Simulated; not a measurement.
System: chalcopyrite CdSnAs2. Method: rVV10 (plane waves, PAW).

Numerical settings: plane-wave cutoff 520 eV, 8×8×8 k mesh, Fermi–Dirac smearing 0.01 eV, scalar-relativistic PAW data made under PBE.

A third-order Birch–Murnaghan fit to the energies gives V0 = 29.836 Å³/atom, B0 = 47.1 GPa, B′ = 4.7.

```tsv
V (Å³/atom)	P (GPa)
28.637	(withheld)
29.233	(withheld)
29.830	0.009
30.427	-0.881
31.023	(withheld)
```

Question: Estimate the withheld pressures from this fit; the answers are the runs' own values.

Answer: 
- 28.637, P (GPa): 2.126
- 29.233, P (GPa): 1.007
- 31.023, P (GPa): -1.675

The formula P = (3/2) B0 (x^(7/3) − x^(5/3)) [1 + (3/4)(B′ − 4)(x^(2/3) − 1)] with x = V0/V meets the computed pressures within 0.01 GPa when these rounded values are put in.

Shape and atoms are relaxed at each volume.

Note: the relaxation could not lower the start's symmetry, so the cell can be a saddle point above a distorted one; this level leaves the solid without a gap, although one is measured.

Spin–orbit coupling is not included.

The computed numbers hold no vibrational or temperature effects.

The result took about 40 core-minutes (a rough figure).

The program is a code for electronic structure.
